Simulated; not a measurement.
Program: an electronic-structure code.

input.yaml

```yaml
crystal:
  periodic: [false, false, false]
  atoms:
    - { symbol: Al, position_ang: [-1.32481, 0.869012, -0.638301] }
    - { symbol: C, position_ang: [0.440481, 0.455346, 0.159382] }
    - { symbol: C, position_ang: [0.748908, -1.035572, 0.402293] }
    - { symbol: H, position_ang: [-2.333067, -0.309885, -1.06359] }
    - { symbol: H, position_ang: [-1.767324, 2.397137, -0.874156] }
    - { symbol: H, position_ang: [1.219658, 0.90047, -0.489873] }
    - { symbol: H, position_ang: [0.531922, 1.021147, 1.106681] }
    - { symbol: H, position_ang: [0.021786, -1.495458, 1.090764] }
    - { symbol: H, position_ang: [1.750653, -1.185268, 0.839776] }
    - { symbol: H, position_ang: [0.711794, -1.616928, -0.532974] }
basis:
  gaussian: { orbitals: def2-mTZVP }
hamiltonian:
  xc: revpbe
  dispersion: d4
neb:
  order_check: false
  images: 7
  f_tol: 0.03
  max_iterations: 8
  final_atoms:
    - { symbol: H, position_ang: [0.95396303, -1.92743128, -0.28245] }
    - { symbol: H, position_ang: [1.47583746, -1.02336106, 1.15486982] }
    - { symbol: H, position_ang: [-0.24248297, -1.42014424, 0.93038031] }
    - { symbol: H, position_ang: [0.21913289, 1.03145182, 0.33601784] }
    - { symbol: H, position_ang: [1.37754238, 0.51267314, -0.8896352] }
    - { symbol: H, position_ang: [-2.03267352, 2.50728225, -0.49808777] }
    - { symbol: H, position_ang: [-0.33232158, 0.11707869, -1.1032045] }
    - { symbol: C, position_ang: [0.67521552, -1.11444886, 0.40515239] }
    - { symbol: C, position_ang: [0.47082389, 0.20146527, -0.34787818] }
    - { symbol: Al, position_ang: [-2.56503608, 1.11543528, 0.29483731] }
  initial_path: idpp
```

Launched with:

```bash
$ dft run input.yaml --threads 2 --pin off --max-ram 3072MiB --backend cpu --events-out ev --progress --plain --runs-dir out
```

What happens when this is run?

The program refused the input.

```
Error: 6 input errors — fix all and re-run
  1. invalid value for `neb.final_atoms`: atom 0 is H but atom 0 of crystal.atoms is Al — the final endpoint must list the same atoms in the same order
  2. invalid value for `neb.final_atoms`: atom 1 is H but atom 1 of crystal.atoms is C — the final endpoint must list the same atoms in the same order
  3. invalid value for `neb.final_atoms`: atom 2 is H but atom 2 of crystal.atoms is C — the final endpoint must list the same atoms in the same order
  4. invalid value for `neb.final_atoms`: atom 7 is C but atom 7 of crystal.atoms is H — the final endpoint must list the same atoms in the same order
  5. invalid value for `neb.final_atoms`: atom 8 is C but atom 8 of crystal.atoms is H — the final endpoint must list the same atoms in the same order
  6. invalid value for `neb.final_atoms`: atom 9 is Al but atom 9 of crystal.atoms is H — the final endpoint must list the same atoms in the same order
```

Time and hardware: the revPBE-D4/def2-mTZVP path search behind this (10 atoms in its input) lasted 0.05 s of wall time on 2 threads of Arm Neoverse N1. The host was shared, so the time is rough. The program was a development build.
